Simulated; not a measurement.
# C₅H₇F, SMILES C[C@@H]1C=C[C@H]1F: a geometry optimisation

With the program's Python interface.

Interactive session:
```pycon
>>> import itertools
>>> import dft as az
>>> from ase.data import atomic_numbers, covalent_radii
>>> import numpy as np
>>> import pandas as pd
>>> from rdkit import Chem
>>> from rdkit.Chem import AllChem
>>> # a force-field geometry from the SMILES
>>> rd = Chem.AddHs(Chem.MolFromSmiles("C[C@@H]1C=C[C@H]1F"))
>>> AllChem.EmbedMolecule(rd, randomSeed=539)
0
>>> AllChem.UFFOptimizeMolecule(rd)
0
>>> mol = az.Crystal.molecule()
>>> for atom, xyz in zip(rd.GetAtoms(), rd.GetConformer().GetPositions()):
...     mol = mol.atom(atom.GetSymbol(), xyz.round(5).tolist())
...
>>> base = (
...     mol.calculation()
...     .basis(gaussian="6-31G*")
...     .functional("pbe0")
... )
>>> symbols = [site.symbol for site in mol.cartesian_sites]
>>> start = np.array([site.position_ang for site in mol.cartesian_sites], dtype=float)
>>> def progress(event):
...     if event["event"] == "relax_step":
...         row = event["data"]
...         print(f"step {row['step']:3d}  E = {row['lagrangian_ev']:.6f} eV  largest force component {row['allowed_force_max_ev_ang']:.4f} eV/A")
...
>>> data = base.relax(force_tolerance=0.02, max_steps=100).session().plan().execute(on_event=progress).report
step   1  E = -8004.881846 eV  largest force component 3.4988 eV/A
step   2  E = -8005.273912 eV  largest force component 1.6322 eV/A
step   3  E = -8005.346162 eV  largest force component 0.4208 eV/A
step   4  E = -8005.355129 eV  largest force component 0.1662 eV/A
step   5  E = -8005.358926 eV  largest force component 0.1184 eV/A
step   6  E = -8005.361560 eV  largest force component 0.0445 eV/A
step   7  E = -8005.361784 eV  largest force component 0.0172 eV/A
>>> end = np.array(data["positions_ang"])
>>> print(f"E = {data['free_energy_ev']:.6f} eV = {data['free_energy_ev'] / 27.211386246:.7f} Ha")
E = -8005.361800 eV = -294.1916199 Ha
>>> print("converged:", data["converged"], " doubts:", data["published_state_doubts"] or "none")
converged: True  doubts: none
>>> # pairs closer than 1.2 times the sum of covalent radii, before or after
>>> radius = [covalent_radii[atomic_numbers[s]] for s in symbols]
>>> span = lambda where, i, j: np.linalg.norm(where[i] - where[j])
>>> bonded = [(i, j) for i, j in itertools.combinations(range(len(symbols)), 2) if min(span(start, i, j), span(end, i, j)) < 1.2 * (radius[i] + radius[j])]
>>> print("pair        before    after (A)")
pair        before    after (A)
>>> for i, j in bonded:
...     print(f"{symbols[i]}{i}-{symbols[j]}{j}".ljust(10), f"{span(start, i, j):8.4f} {span(end, i, j):8.4f}")
...
C0-C1        1.5319   1.5182
C0-H6        1.1123   1.0965
C0-H7        1.1104   1.0960
C0-H8        1.1105   1.0958
C1-C2        1.4960   1.5171
C1-C4        1.4382   1.5609
C1-H9        1.1133   1.0969
C2-C3        1.3950   1.3382
C2-H10       1.0847   1.0876
C3-C4        1.4939   1.5033
C3-H11       1.0846   1.0859
C4-F5        1.3849   1.3778
C4-H12       1.1130   1.0983
>>> charges = data["charge_distribution"]
>>> table = pd.DataFrame({"atom": symbols, "mulliken": charges["mulliken_charges_e"], "lowdin": charges["lowdin_charges_e"]})
>>> table.round(3)
   atom  mulliken  lowdin
0     C    -0.534  -0.337
1     C    -0.216  -0.188
2     C    -0.132  -0.112
3     C    -0.177  -0.163
4     C     0.156  -0.067
5     F    -0.320  -0.045
6     H     0.174   0.127
7     H     0.178   0.129
8     H     0.183   0.131
9     H     0.193   0.145
10    H     0.167   0.130
11    H     0.171   0.133
12    H     0.156   0.116
>>> print("dipole (e A):", np.round(charges["dipole_moment_e_ang"], 4) + 0.0)
dipole (e A): [ 0.095  -0.0315  0.3578]
```

What to keep in mind:
- Total energies depend on the basis set; only differences at equal settings carry meaning.
- The end point is the stationary point reached from this start; no frequency run checks that it is a minimum, and the basis set is modest.
- The Löwdin charges here are taken after orthogonalising the functions within each atom; they differ from plain Löwdin charges, and their signs can be unphysical.
- Finished in 46 s on 1 thread of Arm Neoverse V1, with other jobs on the host, peak memory 0.39 GiB.
